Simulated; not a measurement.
Mulliken charges of C2H2FNO, SMILES `N#COCF` from PBE/def2-TZVPP (PBE0-D4/def2-TZVP geometry).

| atom | x (Å) | y (Å) | z (Å) | charge (e) |
| --- | --- | --- | --- | --- |
| N1 | 1.846 | -0.990 | 1.394 | -0.023 |
| C2 | 1.086 | -0.857 | 0.536 | -0.048 |
| O3 | 0.249 | -0.730 | -0.430 | -0.135 |
| C4 | -0.590 | 0.431 | -0.337 | 0.108 |
| F5 | -1.373 | 0.391 | -1.419 | -0.145 |
| H6 | -1.195 | 0.361 | 0.570 | 0.122 |
| H7 | 0.038 | 1.326 | -0.359 | 0.122 |

**Question.** By hand: the dipole of these point charges (1 e Å = 4.8032 D).

**Answer.** Σ q r = (-0.134, 0.358, 0.195) e Å, of length 0.429 e Å = 2.06 D.

**Question.** How does the dipole of the full density compare? (Estimate.)

**Answer.** Computed: (-0.475, 0.398, -0.211) e Å, 3.14 D; the point charges give 0.66 times that, at 54° from its direction.

Point charges leave out the atoms' own dipoles, such as those of lone pairs, and Mulliken's split depends on the basis, so the two needn't agree.

Wall-clock times of runs on this molecule (7 atoms): PBE0-D4/def2-TZVPP single point, 2.4 s; PBE0-D4/def2-TZVP relaxation, 21 s; PBE0-D4/def2-TZVP vibrational analysis, 82 s. They ran on 2 threads of Arm Neoverse V2. The hosts were shared, and the program was a development build.
